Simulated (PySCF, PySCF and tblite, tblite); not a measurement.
# C5H12O: conformers and averaged spectra, part 2 of 2

PySCF and tblite. Atoms count from 0. The steps go on from the part before.

## 6. Averages: properties at KT3/pcSseg-1 in chloroform

The job: settings as JSON, then the geometry in Å.

```
{"job": {"study": "conf", "smiles": "COC(C)(C)C", "search": {"seed": 9375, "n_embed": 60, "ff_keep": 14, "window": 3.0, "nmax": 10, "temps": [180, 230, 298.15, 330, 400], "t_ref": 298.15, "order": 0.0005}, "level": {"nmr": {"xc": "KT3", "basis": "pcSseg-1", "solvent": "chloroform"}, "sp": {"xc": "B3LYP", "basis": "def2-SVP", "solvent": "chloroform"}, "j": {"xc": "B3LYP", "basis": {"default": "6-31G*", "H": "pcJ-1"}, "nuclei": ["H", "F", "P", "Si", "B"]}}, "kind": "conf"}, "charge": 0, "multiplicity": 1}
C      1.616127     0.734158     1.174424
O      0.253491     0.397165     1.190531
C     -0.328953    -0.087467    -0.020367
C     -1.790535    -0.347100     0.357186
C      0.324618    -1.396348    -0.483165
C     -0.263908     0.957128    -1.142493
H      2.254104    -0.123923     0.937440
H      1.835289     1.547571     0.474491
H      1.843762     1.070945     2.185081
H     -2.247346     0.575895     0.702779
H     -1.835519    -1.073413     1.163734
H     -2.345806    -0.724112    -0.496605
H     -0.262093    -1.833176    -1.286368
H      1.333168    -1.225965    -0.852601
H      0.366962    -2.101353     0.343800
H     -0.638971     1.911925    -0.781320
H     -0.877673     0.633299    -1.978392
H      0.754525     1.091089    -1.499811
```

Log:

```text
conformer  sym    E(xTB)   E(DFT)   G(298.15 K)  weight  dipole/D
    1     Cs      0.000    0.000    0.000   1.0000    1.501

mean shielding (ppm) by class
class atoms           180 K      230 K   298.15 K      330 K      400 K
  0 C  0            133.137    133.137    133.137    133.137    133.137
  1 O  1            262.829    262.829    262.829    262.829    262.829
  2 C  2            109.044    109.044    109.044    109.044    109.044
  3 C  3,4,5        157.509    157.509    157.509    157.509    157.509
  4 H  6,7,8         28.174     28.174     28.174     28.174     28.174
  5 H  9,10,11       30.508     30.508     30.508     30.508     30.508
```

It took 54 s on 1 thread of Arm Neoverse V1, shared host. This counts the runs that the step sums up.

The search (ETKDG and KDG, MMFF94s, GFN2-xTB) embedded 60 structures, kept 1 distinct ones after the force field and 1 after xTB; 1 was carried on (window 3.0 kcal/mol at the search's own energies). Energies: B3LYP/def2-SVP in chloroform with D3(BJ).

The conformers at 298 K:

```csv
no.,group,mirror pair,ΔE xTB,ΔE DFT,ΔG,weight (%),μ (D),C0–O1–C2–C3 (°),"A, B, C (GHz)"
1,Cs,no,0.00,0.00,0.00,100.0,1.50,-180,"4.40, 2.74, 2.73"
```

Energies in kcal/mol. ΔG holds xTB vibrations and rotation, symmetry numbers and mirror pairs.

Shifts against references run at the same level (¹³C TMS 185.3, ¹H TMS 31.75 ppm of shielding), by class of atoms, at 298 K:

```
                  atoms                               environment    average  measured
                     C2  fully substituted sp3 carbon bonded to O       76.3      72.7
                     C0                 methyl carbon bonded to O       52.2      49.4
             C3, C4, C5                             methyl carbon       27.8      27.0
             H6, H7, H8   hydrogen on a methyl carbon bonded to O       3.57         –
H9, H10, H11 and 6 more               hydrogen on a methyl carbon       1.24         –
                     O1                              ether oxygen  262.8 (σ)         –
```

Measured: solution, not stated per compound (mostly CDCl3 or CCl4); Pretsch, Buehlmann, Badertscher, Structure Determination of Organic Compounds, 4th ed. (2009).

Couplings (Hz, B3LYP/6-31G*+pcJ-1; one pair named for each class), from conformers that hold 100 % of the weight:

```
  pair  bonds  average
H9–H10      2    -13.7
 H6–H7      2    -11.0
```

Effective distances for nuclear Overhauser effects, ⟨r⁻⁶⟩^(−1/6) over all pairs of two classes (Å): H6···H9 3.23.

## 7. Shieldings, conformer 1: BP86/pcSseg-1 in acetonitrile

The job: settings as JSON, then the geometry in Å.

```
{"job": {"xc": "BP86", "basis": "pcSseg-1", "solvent": "acetonitrile", "kind": "nmr", "pop": false}, "charge": 0, "multiplicity": 1}
C      1.616127     0.734158     1.174424
O      0.253491     0.397165     1.190531
C     -0.328953    -0.087467    -0.020367
C     -1.790535    -0.347100     0.357186
C      0.324618    -1.396348    -0.483165
C     -0.263908     0.957128    -1.142493
H      2.254104    -0.123923     0.937440
H      1.835289     1.547571     0.474491
H      1.843762     1.070945     2.185081
H     -2.247346     0.575895     0.702779
H     -1.835519    -1.073413     1.163734
H     -2.345806    -0.724112    -0.496605
H     -0.262093    -1.833176    -1.286368
H      1.333168    -1.225965    -0.852601
H      0.366962    -2.101353     0.343800
H     -0.638971     1.911925    -0.781320
H     -0.877673     0.633299    -1.978392
H      0.754525     1.091089    -1.499811
```

Log:

```text
coarse grid: 13960 points
cycle   1  E = -272.7276660785  dE =  3.171e-01  |g| = 7.980e-01  |ddm| = 3.467e+00
cycle   2  E = -272.4940734154  dE =  2.336e-01  |g| = 1.322e+00  |ddm| = 2.118e+00
cycle   3  E = -272.8630762148  dE = -3.690e-01  |g| = 1.951e-01  |ddm| = 1.584e+00
cycle   4  E = -272.8699161950  dE = -6.840e-03  |g| = 4.644e-02  |ddm| = 1.703e-01
cycle   5  E = -272.8703761307  dE = -4.599e-04  |g| = 7.794e-03  |ddm| = 4.162e-02
cycle   6  E = -272.8703860706  dE = -9.940e-06  |g| = 4.215e-03  |ddm| = 9.708e-03
cycle   7  E = -272.8703900730  dE = -4.002e-06  |g| = 6.214e-04  |ddm| = 3.611e-03
final grid: 131712 points
cycle   8  E = -272.9391968172  dE = -8.914e-05  |g| = 1.196e-02  |ddm| = 5.023e-02
cycle   9  E = -272.9391293873  dE =  6.743e-05  |g| = 2.245e-02  |ddm| = 2.324e-02
cycle  10  E = -272.9392233306  dE = -9.394e-05  |g| = 2.027e-03  |ddm| = 1.660e-02
cycle  11  E = -272.9392242315  dE = -9.009e-07  |g| = 2.930e-04  |ddm| = 2.006e-03
cycle  12  E = -272.9392242520  dE = -2.041e-08  |g| = 5.826e-05  |ddm| = 3.486e-04
cycle  13  E = -272.9392242525  dE = -5.253e-10  |g| = 3.042e-05  |ddm| = 7.140e-05
converged SCF energy = -272.9392242525

GIAO shielding tensors (ppm)
atom      isotropic    diamagn.    paramagn.     s11        s22        s33       span
  0 C      128.725     245.703    -116.977     99.293    106.834    180.050     80.757
  1 O      266.560     399.531    -132.971    213.349    252.133    334.197    120.848
  2 C      102.912     242.512    -139.601     77.103     84.316    147.317     70.214
  3 C      148.433     248.713    -100.280    126.522    135.128    183.649     57.127
  4 C      156.297     250.412     -94.116    130.983    152.295    185.612     54.629
  5 C      156.284     250.416     -94.132    131.007    152.283    185.561     54.555
  6 H       28.037      30.589      -2.552     23.804     26.171     34.137     10.333
  7 H       28.036      30.581      -2.545     23.802     26.165     34.141     10.339
  8 H       27.949      29.054      -1.105     23.819     25.563     34.465     10.646
  9 H       30.450      31.211      -0.761     27.384     28.366     35.600      8.216
 10 H       30.450      31.211      -0.761     27.383     28.365     35.601      8.218
 11 H       30.572      30.997      -0.425     27.207     28.330     36.180      8.972
 12 H       30.532      31.569      -1.037     27.343     28.560     35.692      8.349
 13 H       29.842      32.118      -2.276     26.284     28.615     34.626      8.342
 14 H       30.775      31.683      -0.909     27.636     28.038     36.650      9.014
 15 H       30.773      31.683      -0.910     27.630     28.043     36.647      9.018
 16 H       30.530      31.568      -1.038     27.344     28.557     35.690      8.347
 17 H       29.841      32.116      -2.275     26.282     28.617     34.625      8.343
```

Run time: 15 s. Hardware: 1 thread of Arm Neoverse V1, shared host; peak memory 0.87 GiB.

Key values: HOMO -5.75 eV, LUMO 0.81 eV; dipole 1.70 D.

## 8. Single-point energy, conformer 1: PBE0/def2-SVP in acetonitrile

The job, as its differences from that of step 7:

```diff
@@ -1,2 +1,2 @@
-{"job": {"xc": "BP86", "basis": "pcSseg-1", "solvent": "acetonitrile", "kind": "nmr", "pop": false}, "charge": 0, "multiplicity": 1}
+{"job": {"xc": "PBE0", "basis": "def2-SVP", "solvent": "acetonitrile", "kind": "sp"}, "charge": 0, "multiplicity": 1}
 C      1.616127     0.734158     1.174424
```

Log:

```text
coarse grid: 13960 points
cycle   1  E = -272.3265780586  dE =  4.078e-01  |g| = 5.867e-01  |ddm| = 3.953e+00
cycle   2  E = -272.2917918688  dE =  3.479e-02  |g| = 7.404e-01  |ddm| = 1.372e+00
cycle   3  E = -272.4003973436  dE = -1.086e-01  |g| = 8.427e-02  |ddm| = 8.218e-01
cycle   4  E = -272.4016930516  dE = -1.296e-03  |g| = 2.647e-02  |ddm| = 8.622e-02
cycle   5  E = -272.4018537889  dE = -1.607e-04  |g| = 2.976e-03  |ddm| = 2.658e-02
cycle   6  E = -272.4018555459  dE = -1.757e-06  |g| = 7.564e-04  |ddm| = 3.445e-03
final grid: 131712 points
cycle   7  E = -272.4499448881  dE = -4.940e-05  |g| = 1.170e-02  |ddm| = 3.984e-02
cycle   8  E = -272.4499243635  dE =  2.052e-05  |g| = 1.569e-02  |ddm| = 2.325e-02
cycle   9  E = -272.4499757142  dE = -5.135e-05  |g| = 1.402e-03  |ddm| = 1.312e-02
cycle  10  E = -272.4499761361  dE = -4.219e-07  |g| = 1.662e-04  |ddm| = 1.628e-03
cycle  11  E = -272.4499761416  dE = -5.473e-09  |g| = 4.823e-05  |ddm| = 2.245e-04
cycle  12  E = -272.4499761420  dE = -4.713e-10  |g| = 2.044e-05  |ddm| = 6.424e-05
converged SCF energy = -272.4499761420
```

Wall time 7.2 s (1 thread of Arm Neoverse V1, shared host); peak memory 0.72 GiB.

In short: HOMO -7.14 eV, LUMO 1.87 eV; dipole 1.70 D.

## 9. Boltzmann average: properties at BP86/pcSseg-1 in acetonitrile

The job: settings as JSON, then the geometry in Å.

```
{"job": {"study": "conf", "smiles": "COC(C)(C)C", "search": {"seed": 9375, "n_embed": 60, "ff_keep": 14, "window": 3.0, "nmax": 10, "temps": [180, 230, 298.15, 330, 400], "t_ref": 298.15, "order": 0.0005}, "level": {"nmr": {"xc": "BP86", "basis": "pcSseg-1", "solvent": "acetonitrile"}, "sp": {"xc": "PBE0", "basis": "def2-SVP", "solvent": "acetonitrile"}, "change": "BP86/pcSseg-1; solvent acetonitrile; energies PBE0/def2-SVP", "top": 4}, "kind": "conf"}, "charge": 0, "multiplicity": 1}
C      1.616127     0.734158     1.174424
O      0.253491     0.397165     1.190531
C     -0.328953    -0.087467    -0.020367
C     -1.790535    -0.347100     0.357186
C      0.324618    -1.396348    -0.483165
C     -0.263908     0.957128    -1.142493
H      2.254104    -0.123923     0.937440
H      1.835289     1.547571     0.474491
H      1.843762     1.070945     2.185081
H     -2.247346     0.575895     0.702779
H     -1.835519    -1.073413     1.163734
H     -2.345806    -0.724112    -0.496605
H     -0.262093    -1.833176    -1.286368
H      1.333168    -1.225965    -0.852601
H      0.366962    -2.101353     0.343800
H     -0.638971     1.911925    -0.781320
H     -0.877673     0.633299    -1.978392
H      0.754525     1.091089    -1.499811
```

Log:

```text
conformer  sym    E(xTB)   E(DFT)   G(298.15 K)  weight  dipole/D
    1     Cs      0.000    0.000    0.000   1.0000    1.701

mean shielding (ppm) by class
class atoms           180 K      230 K   298.15 K      330 K      400 K
  0 C  0            128.725    128.725    128.725    128.725    128.725
  1 O  1             266.56     266.56     266.56     266.56     266.56
  2 C  2            102.912    102.912    102.912    102.912    102.912
  3 C  3,4,5        153.671    153.671    153.671    153.671    153.671
  4 H  6,7,8         28.007     28.007     28.007     28.007     28.007
  5 H  9,10,11       30.418     30.418     30.418     30.418     30.418
```

Wall time 22 s (1 thread of Arm Neoverse V1, shared host). This counts the runs that the step sums up.

Against the first level, at 298 K (shieldings, ppm; largest changes first):

```
                  atoms  KT3/pcSseg-1 in chloroform  BP86/pcSseg-1 in acetonitrile  change
                     C2                       109.0                          102.9    -6.1
                     C0                       133.1                          128.7    -4.4
             C3, C4, C5                       157.5                          153.7    -3.8
                     O1                       262.8                          266.6    +3.7
             H6, H7, H8                       28.17                          28.01   -0.17
H9, H10, H11 and 6 more                       30.51                          30.42   -0.09
```

Weights: from B3LYP/def2-SVP in chloroform energies 1: 100 %; from PBE0/def2-SVP in acetonitrile energies 1: 100 % (with a dispersion term where the level has one and the same thermal terms, so they don't follow from the SCF energies alone). Times: 54 s and 22 s.

## 10. Outcome

This closing draws on all 2 parts.

| quantity | value |
| --- | --- |
| conformers | 1; the first in weight is no. 1 (Cs), 100 % at 298 K |
| root-mean-square dipole | 1.50 D |
| averaged ¹³C shifts (KT3/pcSseg-1 in chloroform) | 76.3, 52.2, 27.8 ppm |
| averaged ¹H shifts (KT3/pcSseg-1 in chloroform) | 3.57, 1.24 ppm |

The search found one conformer in the window, so the averages are its own values. Against 3 measured ¹³C shifts the average misses by 2.4 ppm. Vibration is missing from the shifts, so part of that gap is not the functional's. Between KT3/pcSseg-1 in chloroform and BP86/pcSseg-1 in acetonitrile, C2 changes most, by 6.1 ppm of raw shielding.
